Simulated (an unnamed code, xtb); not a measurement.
Relative energy of two structures of CH3BSi+

Structure a is a doublet given by its coordinates and structure b is the doublet with the links of `[H]/[Si+]=C\[BH]`. Both are isolated ions in the gas phase, relaxed with PBE0-D3(BJ)/def2-SVP; the shapes shown needn't be the lowest conformers.

a (Å):

```
atom    x (Å)    y (Å)    z (Å)
   C   0.3669  -0.5696  -0.0387
   B  -0.8389  -1.3840  -0.2121
  Si  -0.8024   0.9618   0.1922
   H  -1.7507  -2.1455  -0.2871
   H   0.7024  -0.2576  -1.0642
   H   1.2392  -0.8521   0.5780
```

Close contacts (Å): C1–B2 1.47, C1–Si3 1.94, B2–Si3 2.38, C1–H5 1.12, C1–H6 1.11, B2–H4 1.19.

b (Å):

| atom | x (Å) | y (Å) | z (Å) |
| --- | --- | --- | --- |
| C | -0.1663 | 1.6690 | -1.5092 |
| B | 0.4284 | 0.9347 | -0.4619 |
| Si | -0.1175 | 3.3707 | -1.0477 |
| H | 0.9472 | 0.4326 | 0.4814 |
| H | -0.5978 | 1.3221 | -2.4565 |
| H | 0.4885 | 3.7686 | 0.2632 |

Energies in hartree; the thermal terms are from PBE0-D3(BJ)/def2-SVP harmonic frequencies (ideal gas, rigid rotor, one conformer each, 298.15 K, 1 atm) and include the zero-point energy:

```
                               a           b
E, CCSD(T)/def2-TZVP  −353.259814  −353.262525
   zero-point energy     0.034426     0.033546
        H(298 K) − E     0.039865     0.038948
        G(298 K) − E     0.007811     0.006863
```

Problem. Work out ΔE, ΔE₀, ΔH and ΔG for a → b in kcal/mol (1 Eh = 627.51 kcal/mol) and the equilibrium ratio [b]/[a].

Solution. 1. ΔE = −353.262525 − (−353.259814) = −0.002711 Eh = −1.70 kcal/mol.
2. ΔE₀ = ΔE + ΔZPE = −0.002711 + (−0.000880) Eh = −2.25 kcal/mol.
3. ΔH = ΔE + (−0.000917) Eh = −2.28 kcal/mol.
4. ΔG = ΔE + (−0.000948) Eh = −2.30 kcal/mol, so ΔS = (ΔH − ΔG)/T = +0.3 J/(mol K).
5. kT = 0.9442 mEh, so K = [b]/[a] = exp(−ΔG/kT) = exp(+3.88) ≈ 48.

Structure b is favoured at this temperature. An error of 1 kcal/mol in ΔG would change K by a factor of 5.4. Mirror images and further conformers aren't counted.

Other levels gave ΔE = +0.3 (PBE0-D3(BJ)/def2-SVP); −6.4 (HF/def2-TZVP); −5.1 (MP2/def2-TZVP) kcal/mol. Open shells are spin-unrestricted. The correlated steps freeze 7 core orbitals. Programs: unnamed code.

The unnamed code was a development build.
